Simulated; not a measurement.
Input:

Input:
```yaml
crystal:
  periodic: [false, false, false]
  atoms:
    - {symbol: N, position_ang: [0.00159167, 0.00124015, 1.33862038]}
    - {symbol: C, position_ang: [-0.00164628, -0.00128270, -1.38454824]}
    - {symbol: C, position_ang: [0.00454094, 1.14182373, 0.65581616]}
    - {symbol: C, position_ang: [-0.00297884, -1.14060661, 0.65793964]}
    - {symbol: C, position_ang: [-0.00486242, -1.20833868, -0.74203708]}
    - {symbol: C, position_ang: [0.00309513, 1.20696169, -0.74428417]}
    - {symbol: H, position_ang: [0.00825189, 2.05866771, 1.23698913]}
    - {symbol: H, position_ang: [-0.00530568, -2.05637217, 1.24081758]}
    - {symbol: H, position_ang: [-0.00861285, -2.16324948, -1.25072209]}
    - {symbol: H, position_ang: [0.00563376, 2.16092832, -1.25474511]}
basis:
  gaussian:
    orbitals: cc-pVTZ
hamiltonian:
  xc: pbe
magnetization: {spin_polarized: true, initial_magnetization: 1}
correlation: {method: rpa, electrons: outside_noble_gas}
```

### Question
What final total energy does it print?

### Answer
-247.57066 Eh (RPA@PBE/cc-pVTZ). The basis has 236 functions.
